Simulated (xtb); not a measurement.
C$_{4}$H$_{9}$, doublet, at a GFN2-xTB geometry of the parent state (a state made from the parent by changing its charge; the spin is typed, not shown lowest); xtb 6.7.1 with GFN2-xTB.

Here is a job for xtb.
```
$ xtb mol.xyz --gfn 2 --chrg 0 --uhf 1 --json

# file mol.xyz
13

C      0.00360706     0.07275878     0.35852744
H      0.01413019    -0.02455558     1.49184561
C      0.00197210     1.48905250    -0.21294948
H     -0.87836911     2.02265113     0.26479170
H      0.89409793     2.01789160     0.24792523
C      1.24251803    -0.68650164    -0.13018073
H      1.27251834    -0.67330054    -1.21910898
H      2.14853428    -0.20354655     0.23586489
H      1.24765967    -1.73021109     0.20964392
C     -1.24843893    -0.67981278    -0.10647724
H     -1.29908454    -0.66639513    -1.19463808
H     -1.25271749    -1.72349693     0.23343705
H     -2.14471882    -0.19201806     0.27671870
```

Write the output that xtb gives for this input, abridged.


```
   ID    Z sym.   atoms
    1    6 C      1, 3, 6, 10
    2    1 H      2, 4, 5, 7-9, 11-13

           -------------------------------------------------
          |                Calculation Setup                |
           -------------------------------------------------

           -------------------------------------------------
          |                 G F N 2 - x T B                 |
           -------------------------------------------------

          ...................................................
          :                      SETUP                      :
          :.................................................:
          :  # basis functions                  25          :
          :  # atomic orbitals                  25          :
          :  # shells                           17          :
          :  # electrons                        25          :
          :  max. iterations                   250          :
          :  Hamiltonian                  GFN2-xTB          :
          :  restarted?                      false          :
          :  GBSA solvation                  false          :
          :  PC potential                    false          :
          :  electronic temp.          300.0000000     K    :
          :  accuracy                    1.0000000          :
          :  -> integral cutoff          0.2500000E+02      :
          :  -> integral neglect         0.1000000E-07      :
          :  -> SCF convergence          0.1000000E-05 Eh   :
          :  -> wf. convergence          0.1000000E-03 e    :
          :  Broyden damping             0.4000000          :
          :  net charge                          0          :
          :  unpaired electrons                  1          :
          ...................................................

 iter      E             dE          RMSdq      gap      omega  full diag
   1    -13.1814633 -0.131815E+02  0.303E+00   11.18       0.0  T
   2    -13.2147174 -0.332541E-01  0.170E+00   11.31       1.0  T
   3    -13.2152732 -0.555793E-03  0.764E-01   11.38       1.0  T
   4    -13.2153811 -0.107878E-03  0.191E-01   11.25       1.0  T
   5    -13.2155573 -0.176186E-03  0.721E-02   11.30       1.0  T
   6    -13.2155581 -0.798854E-06  0.124E-02   11.29       2.2  T
   7    -13.2155589 -0.812098E-06  0.499E-03   11.30       5.6  T
   8    -13.2155589 -0.181877E-07  0.939E-04   11.30      29.5  T
   9    -13.2155589 -0.379522E-08  0.399E-04   11.30      69.5  T

   *** convergence criteria satisfied after 9 iterations ***

         :::::::::::::::::::::::::::::::::::::::::::::::::::::
         ::                     SUMMARY                     ::
         :::::::::::::::::::::::::::::::::::::::::::::::::::::
         :: total energy             -13.040366447322 Eh    ::
         :: gradient norm              0.104113788075 Eh/a0 ::
         :: HOMO-LUMO gap             11.295570425303 eV    ::
         ::.................................................::
         :: SCC energy               -13.215552540814 Eh    ::
         :: -> isotropic ES            0.002670257285 Eh    ::
         :: -> anisotropic ES          0.005666798849 Eh    ::
         :: -> anisotropic XC          0.010488660507 Eh    ::
         :: -> dispersion             -0.005950779231 Eh    ::
         :: repulsion energy           0.175186093492 Eh    ::
         :: add. restraining           0.000000000000 Eh    ::
         :: total charge               0.000000000000 e     ::
         :::::::::::::::::::::::::::::::::::::::::::::::::::::

           -------------------------------------------------
          |                Property Printout                |
           -------------------------------------------------

    * Orbital Energies and Occupations

         #    Occupation            Energy/Eh            Energy/eV
      -------------------------------------------------------------
         1        2.0000           -0.6226351             -16.9428
[...]
        16                          0.1012093               2.7540
        17                          0.1250655               3.4032
        18                          0.1503098               4.0901
        19                          0.1757252               4.7817
        20                          0.1765172               4.8033
        21                          0.1988816               5.4118
        22                          0.2272122               6.1828
        23                          0.2362844               6.4296
        24                          0.2519327               6.8554
        25                          0.2772968               7.5456
      -------------------------------------------------------------
                  HL-Gap            0.4151046 Eh           11.2956 eV
             Fermi-level           -0.2598230 Eh           -7.0701 eV

     #   Z          covCN         q      C6AA      α(0)
     1   6 C        3.839    -0.000    20.553     6.449
     2   1 H        0.916     0.045     2.385     2.416
     3   6 C        2.815    -0.097    30.422     9.037
     4   1 H        0.916     0.026     2.652     2.547
     5   1 H        0.916     0.026     2.652     2.547
     6   6 C        3.755    -0.106    22.573     6.774
     7   1 H        0.925     0.042     2.426     2.436
     8   1 H        0.925     0.033     2.539     2.492
     9   1 H        0.924     0.031     2.576     2.510
    10   6 C        3.755    -0.106    22.573     6.774
    11   1 H        0.925     0.042     2.426     2.436
    12   1 H        0.924     0.031     2.576     2.510
    13   1 H        0.925     0.033     2.539     2.492

 Mol. C6AA /au·bohr⁶  :       1143.212770
 Mol. C8AA /au·bohr⁸  :      23921.514519
 Mol. α(0) /au        :         51.419143

Wiberg/Mayer (AO) data.
largest (>0.10) Wiberg bond orders for each atom

 ---------------------------------------------------------------------------
     #   Z sym  total        # sym  WBO       # sym  WBO       # sym  WBO
 ---------------------------------------------------------------------------
     1   6 C    3.992 --     3 C    1.077     6 C    1.002    10 C    1.002
                             2 H    0.910
     2   1 H    0.994 --     1 C    0.910
     3   6 C    3.155 --     1 C    1.077     4 H    0.984     5 H    0.984
     4   1 H    0.999 --     3 C    0.984
     5   1 H    0.999 --     3 C    0.984
     6   6 C    3.996 --     1 C    1.002     8 H    0.987     9 H    0.987
                             7 H    0.987
     7   1 H    0.998 --     6 C    0.987
     8   1 H    0.999 --     6 C    0.987
     9   1 H    0.999 --     6 C    0.987
    10   6 C    3.996 --     1 C    1.002    13 H    0.987    12 H    0.987
                            11 H    0.987
    11   1 H    0.998 --    10 C    0.987
    12   1 H    0.999 --    10 C    0.987
    13   1 H    0.999 --    10 C    0.987
 ---------------------------------------------------------------------------

Topologies differ in total number of bonds
Writing topology from bond orders to xtbtopo.mol

molecular dipole:
                 x           y           z       tot (Debye)
 q only:        0.001      -0.138       0.106
   full:        0.002      -0.176       0.301       0.887
molecular quadrupole (traceless):
                xx          xy          yy          xz          yz          zz
 q only:        0.295       0.002      -0.431      -0.000       0.423       0.136
  q+dip:       -0.179       0.007      -0.599       0.012       0.907       0.777
   full:        0.054       0.008      -0.635       0.008       1.071       0.582

           -------------------------------------------------
          | TOTAL ENERGY              -13.040366447322 Eh   |
          | GRADIENT NORM               0.104113788075 Eh/α |
          | HOMO-LUMO GAP              11.295570425303 eV   |
           -------------------------------------------------

normal termination of xtb
```
